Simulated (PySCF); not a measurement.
Gas-phase reaction: 3 AlH₃ + CHF₃ + 2 CH + C₃H₆ (cyclic) = 3 Al(CH₃)₂F

Method: PySCF energies plus ideal-gas RRHO corrections (1 bar). † marks an energy on the PBE0/def2-TZVP geometry and frequencies; other levels use their own. 6-31G* has spherical d functions here. Open shells (unrestricted): CH (multiplicity 2); the rest are closed-shell singlets. Spin-orbit splitting is ignored; it lowers the true energy and changes the entropy of CH. B3LYP is the form with VWN-RPA correlation. AlH₃, Al(CH₃)₂F: computed as isolated molecules; such fragments, hydroxides, amides, oligomers or adducts are transient or little studied in the gas. Warning, spin contamination: CH (B3LYP/def2-TZVP†, LDA/def2-TZVP†, ωB97M-V/def2-TZVP†).

B3LYP/def2-TZVP† gives ΔH°(298 K) = -2237 kJ.

**Question.** What do ωB97M-V/def2-TZVP†, B3LYP/6-31G*, LDA/def2-TZVP† give?

**Answer.** ωB97M-V/def2-TZVP†: -2284 kJ; B3LYP/6-31G*: -2209 kJ; LDA/def2-TZVP†: -2499 kJ. For scale, ΔH°(298 K) is -2237 kJ at this level, -2284 kJ at ωB97M-V/def2-TZVP†, and runs from -2499 to -2209 kJ over the 13 levels computed.
